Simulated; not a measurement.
The gradient vanishes at this geometry of methylamine (point group Cs).

```xyz
7

C     -0.5647     0.0965    -0.0227
N      0.8642    -0.0903    -0.3020
H     -1.1422    -0.6118    -0.6230
H     -0.8609     1.1029    -0.3308
H     -0.8528    -0.0357     1.0303
H      1.1485    -1.0212    -0.0105
H      1.4079     0.5596     0.2588
```
Charge 0, spin multiplicity 1.

### Question
Minimum or saddle, according to frozen-core CCSD(T)/def2-TZVP, restricted as run?

### Answer
Minimum. Harmonic wavenumbers (cm⁻¹): 311, 868, 976, 1064, 1185, 1357, 1471, 1512, 1532, 1672, 2989, 3073 (the lowest ones). No other multiplicity that converged ends lower.
